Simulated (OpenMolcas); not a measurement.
**One shape, several levels: C4H9NO (butyramide)**

We compute a comparison of 3 runs (SOGGA11/pcseg-0, SOGGA11/pcseg-1, SOGGA11/aug-pcseg-1) of C4H9NO (butyramide). 

Program for the calculation: OpenMolcas 26.06.

2 further runs of the same task are left out: 2 set aside as unsound or not needed.

## (1) The system as given

C4H9NO has 15 atoms, charge 0, and is taken as a singlet. As SMILES, `CCCC(N)=O`. The coordinates come from a GFN2-xTB relaxation. This is one conformer, not always the lowest.

Bond lengths: C1–C2 1.524 Å, C2–C3 1.533 Å, C3–C4 1.517 Å, C4–N5 1.356 Å, C4–O6 1.209 Å, C1–H7 1.087 Å, C1–H8 1.088 Å, C1–H9 1.087 Å, C2–H10 1.091 Å, C2–H11 1.093 Å, C3–H12 1.092 Å, C3–H13 1.090 Å, N5–H14 1.004 Å, N5–H15 1.006 Å. Some angles: C1–C2–C3 111.5°, C2–C3–C4 109.9°, C3–C4–N5 114.0°, C3–C4–O6 123.9°, N5–C4–O6 122.1°, C1–C2–H10 109.6°, C1–C2–H11 109.5°, C3–C2–H10 108.8°, C3–C2–H11 109.6°, C2–C1–H7 110.5°.

## (2) A single-point energy at SOGGA11/pcseg-0 (run 1)

job.input reads:

```
>>> EXPORT MOLCAS_PRINT=2

&GATEWAY
 BasLib = $CurrDir
 Coord
 15
 bohr
 C     -3.03697885    -2.71360892    -0.46281283
 C     -0.37116111    -1.65564575    -0.21149815
 C     -0.31394020     1.19969263    -0.69341610
 C      2.37445977     2.17193782    -0.48575410
 N      3.11304033     2.69244399     1.91130680
 O      3.77722237     2.42935632    -2.27173426
 H     -3.77004141    -2.37663296    -2.35250116
 H     -4.30303867    -1.82216842     0.89038226
 H     -3.04039926    -4.73903628    -0.11740868
 H      0.87373377    -2.58321782    -1.56936085
 H      0.35402129    -2.05373545     1.68093029
 H     -1.53313480     2.17002920     0.65832389
 H     -0.99197393     1.58190864    -2.60107573
 H      1.96862219     2.43442078     3.40201725
 H      4.89958741     3.26425622     2.22258248
 Basis = pcseg-0
 Group = NoSym

&SEWARD

&SCF
 KSDFT = 2
 1.0 GGA_X_SOGGA11
 1.0 GGA_C_SOGGA11
 PrOrbitals = 0
```

The basis set pcseg-0 is read from a file made from the Basis Set Exchange's data (not shown).

Started as:

```
$ export MOLCAS_MEM=1860
$ pymolcas job.input > job.log
```

The program printed:

```text
--- Start Module: gateway ---
[...]
--- Stop Module: gateway /rc=_RC_ALL_IS_WELL_ ---
--- Start Module: seward ---
[...]
      Basis functions           72
--- Stop Module: seward /rc=_RC_ALL_IS_WELL_ ---
[...]
--- Start Module: scf ---
[...]
       Convergence after  16 Iterations
[...]
::    Total KS-DFT energy                            -287.0677199268
[...]
      Total spin, S                                     0.0000000000
[...]
      Total electronic charge=   48.000000
      Total            charge=   -0.000000
[...]
      Dipole Moment (debye):
      Origin of the operator (angstrom)=    0.4999    0.3673   -0.1798
                   X= -1.2088E+00               Y= -3.7137E-01               Z=  3.4606E+00           Total=  3.6844E+00
      Quadrupole Moment (debye*angstrom):
[...]
--- Stop Module: scf /rc=_RC_ALL_IS_WELL_ ---
[...]
```

Run time: 12 s. Hardware: 1 thread of Arm Neoverse V1, shared host; peak memory 0.42 GiB.

## (3) The energy at SOGGA11/pcseg-1 (run 2)

job.inp reads:

```
* C4H9NO Kohn-Sham DFT

&GATEWAY
  BASLIB=$CurrDir
  COORD
  15
  bohr
  C     -3.03697885    -2.71360892    -0.46281283
  C     -0.37116111    -1.65564575    -0.21149815
  C     -0.31394020     1.19969263    -0.69341610
  C      2.37445977     2.17193782    -0.48575410
  N      3.11304033     2.69244399     1.91130680
  O      3.77722237     2.42935632    -2.27173426
  H     -3.77004141    -2.37663296    -2.35250116
  H     -4.30303867    -1.82216842     0.89038226
  H     -3.04039926    -4.73903628    -0.11740868
  H      0.87373377    -2.58321782    -1.56936085
  H      0.35402129    -2.05373545     1.68093029
  H     -1.53313480     2.17002920     0.65832389
  H     -0.99197393     1.58190864    -2.60107573
  H      1.96862219     2.43442078     3.40201725
  H      4.89958741     3.26425622     2.22258248
  BASIS=pcseg-1
  GROUP=NoSym

&SEWARD

&SCF
  KSDFT=2
  1.0 GGA_X_SOGGA11
  1.0 GGA_C_SOGGA11
  PRORBITALS=0
```

The basis set pcseg-1 is read from a file made from the Basis Set Exchange's data (not shown).

Started as:

```
$ export MOLCAS_MEM=1860
$ pymolcas job.inp > job.log
```

The program printed:

```text
--- Start Module: gateway ---
[...]
--- Stop Module: gateway /rc=_RC_ALL_IS_WELL_ ---
--- Start Module: seward ---
[...]
      Basis functions          129
--- Stop Module: seward /rc=_RC_ALL_IS_WELL_ ---
[...]
--- Start Module: scf ---
[...]
       Convergence after  16 Iterations
[...]
::    Total KS-DFT energy                            -287.8098737754
[...]
      Total spin, S                                     0.0000000000
[...]
      Total electronic charge=   48.000000
      Total            charge=   -0.000000
[...]
      Dipole Moment (debye):
      Origin of the operator (angstrom)=    0.4999    0.3673   -0.1798
                   X= -1.4238E+00               Y= -4.3440E-01               Z=  3.3837E+00           Total=  3.6967E+00
      Quadrupole Moment (debye*angstrom):
[...]
--- Stop Module: scf /rc=_RC_ALL_IS_WELL_ ---
[...]
```

It took 39 s on 1 thread of Arm Neoverse V1, shared host; peak memory 0.89 GiB.

## (4) The energy at SOGGA11/aug-pcseg-1 (RICD fitting) (run 3)

Changes to job.inp since step 3:

```diff
@@ -1,6 +1,4 @@
-* C4H9NO Kohn-Sham DFT
-
 &GATEWAY
-  BASLIB=$CurrDir
-  COORD
+  BasLib = $CurrDir
+  Coord
   15
@@ -22,4 +20,5 @@
   H      4.89958741     3.26425622     2.22258248
-  BASIS=pcseg-1
-  GROUP=NoSym
+  Basis = aug-pcseg-1
+  Group = NoSym
+  RICD
 
@@ -28,5 +27,5 @@
 &SCF
-  KSDFT=2
+  KSDFT = 2
   1.0 GGA_X_SOGGA11
   1.0 GGA_C_SOGGA11
-  PRORBITALS=0
+  PrOrbitals = 0
```

The basis set aug-pcseg-1 is read from a file made from the Basis Set Exchange's data (not shown).

Started as:

```
$ export MOLCAS_MEM=1860
$ pymolcas job.inp > job.log
```

The program printed:

```text
--- Start Module: gateway ---
[...]
--- Stop Module: gateway /rc=_RC_ALL_IS_WELL_ ---
--- Start Module: seward ---
[...]
      Basis functions          219
--- Stop Module: seward /rc=_RC_ALL_IS_WELL_ ---
[...]
--- Start Module: scf ---
[...]
       Convergence after  19 Iterations
[...]
::    Total KS-DFT energy                            -287.8284939687
[...]
      Total spin, S                                     0.0000000000
[...]
      Total electronic charge=   48.000000
      Total            charge=   -0.000000
[...]
      Dipole Moment (debye):
      Origin of the operator (angstrom)=    0.4999    0.3673   -0.1798
                   X= -1.3590E+00               Y= -4.1427E-01               Z=  3.3424E+00           Total=  3.6318E+00
      Quadrupole Moment (debye*angstrom):
[...]
--- Stop Module: scf /rc=_RC_ALL_IS_WELL_ ---
[...]
```

It took 69 s on 1 thread of Arm Neoverse V1, shared host; peak memory 0.43 GiB.

## (5) Overview of the runs

```
run                               level  integral approximation  energy (Eh)  dipole moment (D)  HOMO energy (eV)  LUMO energy (eV)  wall time
  1                     SOGGA11/pcseg-0                    none  -287.067720               3.68             -5.18              0.00       12 s
  2                     SOGGA11/pcseg-1                    none  -287.809874               3.70             -5.21              0.04       39 s
  3  SOGGA11/aug-pcseg-1 (RICD fitting)                    RICD  -287.828494               3.63             -5.34             -1.71       69 s
```

## (6) Results

```
            quantity          value
 run 3: total energy  -287.82849 Eh
run 3: dipole moment         3.63 D
  run 3: HOMO energy       -5.34 eV
  run 3: LUMO energy       -1.71 eV
run 3: HOMO–LUMO gap        3.62 eV
```

In words: The dipole moment (its size) runs from 3.63 D (SOGGA11/aug-pcseg-1) to 3.70 D (SOGGA11/pcseg-1). The HOMO–LUMO gap runs from 3.62 eV (SOGGA11/aug-pcseg-1) to 5.25 eV (SOGGA11/pcseg-1). All runs together took 2 min, the longest 69 s.
